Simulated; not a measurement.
Input:

Input:
```yaml
crystal:
  periodic: [false, false, false]
  atoms:
    - {symbol: N, position_ang: [-0.02896592, 0.03618766, -0.50813192]}
    - {symbol: O, position_ang: [0.01550375, 0.02394909, 0.54285616]}
basis:
  gaussian:
    orbitals: def2-TZVP
hamiltonian:
  xc: b3lyp
  dispersion: d3bj
total_charge: 1
relax: {f_tol: 0.002, max_steps: 150}
```

**Question.** Which total energy does the run end on?

**Answer.** -129.59285 Eh (B3LYP-D3(BJ)/def2-TZVP). The basis has 62 functions.
